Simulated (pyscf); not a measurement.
**Four-centre exchange: H₂B–PH₂ + H₂ → PH₃ + BH₃**

Gas phase, singlet surface, charge 0. Bonds broken: P1–B2, H7–H8. Bonds formed: P1–H7, B2–H8. Single points on ωB97X-D3(BJ)/def2-SVP structures (PySCF, gas phase).

Transition state (Å):

```xyz
8

P      0.5411     0.0745    -1.2402
B      0.0192     1.3044     0.4496
H      1.7088     0.8765    -1.2572
H      1.1457    -0.9877    -0.5123
H      0.8225     1.0967     1.3191
H     -0.1520     2.3459    -0.1338
H     -0.6676     0.3284    -0.0127
H     -1.1270     0.9686     0.8651
```

One imaginary mode, 833i cm⁻¹; descent along it reached the two sides named.

| bond | change | reactant side (Å) | saddle | product side |
|---|---|---|---|---|
| P1–B2 | breaks | 1.954 | 2.154 | 3.1 |
| H7–H8 | breaks | 0.810 | 1.180 | 2.135 |
| P1–H7 | forms | 2.7 | 1.741 | 1.434 |
| B2–H8 | forms | 1.491 | 1.265 | 1.209 |

Electronic energies relative to the separated reactants (kJ/mol):

```
level                   barrier  reaction energy  reverse barrier
----------------------  -------  ---------------  ---------------
ωB97X-D3(BJ)/def2-TZVP     51.5            +18.4             33.2
PBE/def2-TZVP              22.7            +30.4             -7.7
r²SCAN/def2-TZVP           34.2            +28.1              6.1
B3LYP-D3(BJ)/def2-TZVP     52.5            +17.0             35.5
PBE0-D3(BJ)/def2-TZVP      28.2            +24.0              4.2
M06-2X/def2-TZVP           51.0            +15.3             35.7
ωB97M-D3(BJ)/def2-TZVP     45.3            +11.5             33.8
HF/def2-TZVP              126.1            -17.0            143.1
```

With ωB97M-D3(BJ)/def2-TZVP energies and thermal terms (ideal gas, 1 atm, RRHO with modes under 100 cm⁻¹ raised to 100, one conformer, R ln 2 for chiral ones without a mode under 150 cm⁻¹), in kJ/mol:

```
T (K)   ΔH‡    ΔG‡     ΔH     ΔG
-----  ----  -----  -----  -----
298    56.5   90.0  +17.3  +13.3
600    51.3  126.3  +12.2  +11.2
900    49.1  164.4   +8.3  +11.7
1200   48.8  203.0   +5.6  +13.2
```

At PBE this geometry lies under the product side: in single points on another level's saddle the reverse barrier vanishes, and the forward threshold there is about the reaction energy. The products may also form a dative adduct at BH₃; it and routes through it were not searched. The reactant side of the descent is a complex with H₂ already bound at boron (B2–H8 1.491 Å, H7–H8 0.810 Å), not free H₂; the barriers are still counted from the separated reactants. At the saddle H7 is also in short contact with boron. One saddle was located; it need not be the lowest between these sides.
